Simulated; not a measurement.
Pulling on the Si1–H2 bond in SiH (multiplicity 2 held). Energies count from the point at 1.530 Å.


Signs of static correlation in cc-pV(T+d)Z, with CASSCF(5,5), from runs.

| R (Å) | T1 of restricted CCSD | ⟨S²⟩ of UHF | largest double amplitude of restricted CCSD | weight of the CASSCF reference in MRCISD | CASSCF natural occupations |
|---|---|---|---|---|---|
| 1.224 | 0.022 | 0.907 | 0.097 | 0.951 | 1.99 1.92 1.00 0.08 0.02 |
| 1.377 | 0.023 | 0.850 | 0.089 | 0.949 | 1.99 1.92 1.00 0.07 0.02 |
| 1.530 | 0.023 | 0.790 | 0.079 | 0.948 | 1.98 1.93 1.00 0.07 0.03 |
| 1.683 | 0.024 | 0.772 | 0.078 | 0.947 | 1.97 1.93 1.00 0.07 0.04 |
| 1.835 | 0.025 | 0.772 | 0.100 | 0.946 | 1.96 1.92 1.00 0.06 0.05 |
| 2.065 | 0.030 | 0.799 | 0.143 | 0.946 | 1.95 1.90 1.00 0.09 0.06 |
| 2.294 | [?] | [?] | 0.195 | 0.945 | 1.95 1.86 1.00 0.14 0.05 |
| 2.677 | 0.068 | 1.556 | 0.299 | 0.944 | 1.96 1.72 1.00 0.28 0.05 |
| 3.059 | 0.142 | 1.684 | 0.393 | 0.944 | 1.96 1.51 1.00 0.49 0.04 |
| 3.518 | 0.328 | 1.739 | 0.254 | 0.944 | 1.96 1.28 1.00 0.72 0.04 |
| 4.130 | 0.457 | 1.759 | 0.129 | 0.944 | 1.96 1.12 1.00 0.88 0.04 |
| 4.895 | 0.507 | 1.764 | 0.142 | 0.944 | 1.96 1.05 1.00 0.95 0.04 |
| 6.118 | 0.520 | 1.765 | 0.145 | 0.944 | 1.96 1.01 1.00 0.99 0.04 |

Task: Fill in the missing entries.

Result: 
- 2.294, T1 of restricted CCSD: 0.039
- 2.294, ⟨S²⟩ of UHF: 1.204

Doubts at one or more of the structures used: a restricted determinant that unrestricted orbitals would lower (RO-CCSD(T)/cc-pV(T+d)Z); T1 above 0.05 (RO-CCSD(T)/cc-pV(T+d)Z, U-CCSD(T)/cc-pV(T+d)Z); other coupled-cluster roots lie near (RO-CCSD(T)/cc-pV(T+d)Z); a spin-contaminated determinant (U-CCSD(T)/cc-pV(T+d)Z).
